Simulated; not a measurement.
C4H8O can be A, `C/C=C\OC`, or B, `C=COCC`.

Calculated with an electronic-structure code (gas phase, PBE0-D4/def2-TZVP geometries, no zero-point term in ΔE). CBS: MP2 limit from def2 TZ/QZ plus the TZ coupled-cluster correction, frozen cores. DFT in def2-TZVPP. B3LYP here is the variant with VWN-RPA as its local correlation; programs differ in this. One conformer a species, not always the lowest.

**Question.** Which is lower in electronic energy at CCSD(T)/CBS, and by how much? (Best estimate.)

**Answer.** Computed: B, by 3.7 kcal/mol.

**Question.** Give E(B) − E(A) in kcal/mol with PBE0-D4, CCSD(T)/def2-TZVPP, BLYP-D4, B3LYP-D4, B2PLYP, LDA (SPW92), B3LYP. (An estimate is asked.)

**Answer.** The program gave: PBE0-D4 -3.0, CCSD(T)/def2-TZVPP -3.6, BLYP-D4 -2.8, B3LYP-D4 -2.9, B2PLYP -3.2, LDA (SPW92) -3.6, B3LYP -2.7. None reverses the order clearly.

**Question.** Does the order hold for the free energy at 298.15 K (harmonic terms from PBE0-D4)? (Best estimate.)

**Answer.** The calculation gave: Yes: G(B) − G(A) = -1.9 kcal/mol, for one conformer each. Modes under 60 cm⁻¹, often nearly free rotors, make the harmonic entropy too high.

Largest T1 diagnostic: 0.012.

Leaving LDA and LC-ωPBE aside and taking each functional with its dispersion term where it has one, the values, not all of them listed here, spread over 0.8 kcal/mol, from ωB97M-V to BLYP-D4. LDA lies −0.9 kcal/mol from PBE without D4.

Wall times of runs on species here (13 atoms): LC-wPBE/def2-TZVPP single point, 0.9 s; B3LYP-D4/def2-TZVPP single point (2 runs), 1.6 to 4.4 s each; wB97M-V/def2-TZVPP single point (2 runs), 3.1 to 11 s each; CCSD(T)/def2-TZVPP single point (2 runs), 50 s to 3.4 min each. They ran on 4 threads of AMD EPYC 9R45 or Arm Neoverse V1. The hosts were shared, so the times are rough. The program was a development build.
